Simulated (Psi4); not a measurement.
# Si3H8 (SMILES [SiH3][SiH2][SiH3]) at wB97X/6-31G(d) (spherical functions)

Aim: the energy change on altering one bond length of Si3H8 at wB97X/6-31G* (spherical functions), from 2 runs. Input form: a Python script.

The results are computed with Psi4 1.11.

1 further run of the same task is left out (set aside as unsound or not needed).

### Step 1. The molecule

Si3H8: 11 atoms, total charge 0, spin state singlet. As SMILES, `[SiH3][SiH2][SiH3]`. The coordinates come from a PBE0-D4/def2-TZVP relaxation.

Bond lengths: Si1–Si2 2.338 Å, Si2–Si3 2.338 Å, Si1–H4 1.488 Å, Si1–H5 1.488 Å, Si1–H6 1.488 Å, Si2–H7 1.490 Å, Si2–H8 1.490 Å, Si3–H9 1.488 Å, Si3–H10 1.488 Å, Si3–H11 1.488 Å. Some angles: Si1–Si2–Si3 110.4°, Si1–Si2–H7 109.6°, Si1–Si2–H8 109.6°, Si3–Si2–H7 109.6°, Si3–Si2–H8 109.6°, Si2–Si1–H4 111.2°, Si2–Si1–H5 109.8°, Si2–Si1–H6 109.8°, Si2–Si3–H9 109.8°, Si2–Si3–H10 109.8°.

### Step 2. A single-point energy at wB97X/6-31G(d) (spherical functions)

job.py reads:

```python
import psi4

psi4.set_memory(1600000000)
psi4.set_num_threads(1)
psi4.set_output_file('psi4.out', False)

molecule = psi4.geometry("""
0 1
Si    -1.292570     1.366730    -0.525270
Si    -0.462570    -0.807300    -0.296320
Si     1.631930    -0.774400     0.742750
H     -2.625850     1.367720    -1.185120
H     -0.354030     2.180440    -1.344070
H     -1.422540     2.000090     0.814640
H     -0.343400    -1.440160    -1.640160
H     -1.410380    -1.620800     0.516390
H      1.515950    -0.154940     2.090430
H      2.583820     0.031780    -0.068050
H      2.179610    -2.149160     0.894770
symmetry c1
""")

psi4.set_options({
    'basis': '6-31G*',
    'puream': True,
    'e_convergence': 1e-09,
    'd_convergence': 1e-08,
    'scf_type': 'pk',
    'dft_radial_points': 99,
    'dft_spherical_points': 590,
})

e_tot, wfn = psi4.energy("wb97x", return_wfn=True)
psi4.oeprop(wfn, "QUADRUPOLE", "LOWDIN_CHARGES", "DIPOLE")
print('E =', round(e_tot, 9))
```

The run is started by

```sh
python job.py
```

psi4.out, shortened:

```text
[...]
  Running in c1 symmetry.
[...]
  Nuclear repulsion =  193.117837117706443
[...]
  Multiplicity = 1
[...]
  Nalpha       = 25
  Nbeta        = 25
[...]
    Number of basis functions: 70
[...]
   @RKS iter   1:  -873.16607713113967   -8.08423e-01   2.32252e-03 ADIIS/DIIS
[...]
   @RKS iter  10:  -873.19636603982099   -1.70530e-12   1.71641e-09 DIIS
[...]
    Orbital Energies [Eh]
    ---------------------
    Doubly Occupied:
       1A    -66.108481     2A    -66.108472     3A    -66.104955
       4A     -5.376209     5A     -5.376185     6A     -5.373015
       7A     -3.731066     8A     -3.731060     9A     -3.731047
      10A     -3.731040    11A     -3.730904    12A     -3.730891
      13A     -3.727954    14A     -3.727706    15A     -3.727608
      16A     -0.709132    17A     -0.660575    18A     -0.605212
      19A     -0.477626    20A     -0.464716    21A     -0.452977
      22A     -0.452114    23A     -0.436267    24A     -0.403258
      25A     -0.374684
[...]
  @RKS Final Energy:  -873.19636603982099
   => Energetics <=
    Nuclear Repulsion Energy =            193.1178371177064435
    One-Electron Energy =               -1593.3645190698377974
    Two-Electron Energy =                 576.0317499411861490
    DFT Exchange-Correlation Energy =     -48.9814340288756540
    Empirical Dispersion Energy =           0.0000000000000000
    VV10 Nonlocal Energy =                  0.0000000000000000
    Total Energy =                       -873.1963660398209868
[...]
 Multipole Moments:
 ------------------------------------------------------------------------------------
     Multipole            Electronic (a.u.)      Nuclear  (a.u.)        Total (a.u.)
 ------------------------------------------------------------------------------------
 L = 1.  Multiply by 2.5417464519 to convert [e a0] to [Debye]
 Dipole X            :         -0.3997201            0.3860525           -0.0136676
 Dipole Y            :         -0.6974305            0.6736078           -0.0238227
 Dipole Z            :         -0.2557450            0.2470364           -0.0087087
 Magnitude           :                                                    0.0288126
 L = 2.  Multiply by 1.3450342976 to convert [e a0^2] to [Debye ang]
 Quadrupole XX       :       -350.4739708          316.0258282          -34.4481426
 Quadrupole XY       :        166.3712736         -166.2339316            0.1373420
[...]
```

The script printed:

```text
E = -873.19636604
```

It took 20 s on 1 thread of Intel Xeon Platinum 8375C at 2.90GHz (Ice Lake), shared host; peak memory 0.81 GiB.

### Step 3. The distorted shape at the same level

calc.py reads:

```python
import psi4

psi4.set_memory('1600 MB')
psi4.set_num_threads(1)
psi4.core.set_output_file('output.dat', False)

m = psi4.geometry("""
0 1
Si
Si 1 2.6891
Si 2 2.338307 1 110.38789
H 1 1.487629 2 111.23392 3 179.99075
H 1 1.487755 4 108.71795 2 121.00163
H 1 1.487749 4 108.71749 5 117.98517
H 2 1.490174 3 109.57709 1 120.75851
H 2 1.490176 7 108.11022 3 -119.37049
H 3 1.487758 2 109.78916 7 -179.46986
H 3 1.487756 9 108.53752 2 120.00969
H 3 1.487625 10 108.71757 9 -118.09868
symmetry c1
""")

options = {'basis': '6-31G*', 'puream': True, 'e_convergence': 1e-09, 'd_convergence': 1e-08, 'scf_type': 'pk', 'dft_radial_points': 99, 'dft_spherical_points': 590}
psi4.set_options(options)

e_tot, wfn = psi4.energy("wb97x", return_wfn=True)
print('E =', round(e_tot, 9))
```

The run is started by

```sh
python calc.py
```

output.dat, shortened:

```text
[...]
  Running in c1 symmetry.
[...]
  Nuclear repulsion =  183.637827138608401
[...]
  Multiplicity = 1
[...]
  Nalpha       = 25
  Nbeta        = 25
[...]
    Number of basis functions: 70
[...]
   @RKS iter   1:  -873.15199888627603   -9.97162e-01   2.13947e-03 DIIS/ADIIS
[...]
   @RKS iter  10:  -873.17817174166532   -2.84217e-12   2.16118e-09 DIIS
[...]
    Orbital Energies [Eh]
    ---------------------
    Doubly Occupied:
       1A    -66.122604     2A    -66.118830     3A    -66.108677
       4A     -5.386586     5A     -5.382984     6A     -5.376342
       7A     -3.742016     8A     -3.741328     9A     -3.741321
      10A     -3.738419    11A     -3.737806    12A     -3.737546
      13A     -3.731193    14A     -3.731182    15A     -3.731041
      16A     -0.696801    17A     -0.657701    18A     -0.609283
      19A     -0.472556    20A     -0.460988    21A     -0.453660
      22A     -0.453257    23A     -0.438912    24A     -0.398938
      25A     -0.357092
[...]
  @RKS Final Energy:  -873.17817174166532
   => Energetics <=
    Nuclear Repulsion Energy =            183.6378271386084009
    One-Electron Energy =               -1574.2494704020791687
    Two-Electron Energy =                 566.3667059592140731
    DFT Exchange-Correlation Energy =     -48.9332344374085793
    Empirical Dispersion Energy =           0.0000000000000000
    VV10 Nonlocal Energy =                  0.0000000000000000
    Total Energy =                       -873.1781717416653237
[...]
 Multipole Moments:
 ------------------------------------------------------------------------------------
     Multipole            Electronic (a.u.)      Nuclear  (a.u.)        Total (a.u.)
 ------------------------------------------------------------------------------------
 L = 1.  Multiply by 2.5417464519 to convert [e a0] to [Debye]
 Dipole X            :          0.0002635           -0.0002490            0.0000145
 Dipole Y            :          0.6846048           -0.6689757            0.0156290
 Dipole Z            :          0.5687230           -0.5649873            0.0037357
 Magnitude           :                                                    0.0160693
[...]
```

The script printed:

```text
E = -873.178171742
```

Wall time 17 s (1 thread of Intel Xeon Platinum 8375C at 2.90GHz (Ice Lake), shared host); peak memory 1.3 GiB.

### Step 4. Outcome

Level: wB97X/6-31G* (spherical functions).

| quantity | value |
| --- | --- |
| first shape: total energy | -873.19637 Eh |
| first shape: dipole moment | 0.07 D |
| first shape: HOMO energy | -10.20 eV |
| first shape: LUMO energy | 2.14 eV |
| first shape: HOMO–LUMO gap | 12.34 eV |
| distorted shape: total energy | -873.17817 Eh |
| distorted shape: dipole moment | 0.04 D |
| distorted shape: HOMO energy | -9.72 eV |
| distorted shape: LUMO energy | 1.37 eV |
| distorted shape: HOMO–LUMO gap | 11.09 eV |
| energy change with the Si1–Si2 bond stretched from 2.338 to 2.689 Å | 0.495 eV |

In words: With the Si1–Si2 bond stretched from 2.338 to 2.689 Å the energy rises by 0.50 eV (11.4 kcal/mol). The first shape isn't relaxed at this level, so the change isn't measured from a minimum.
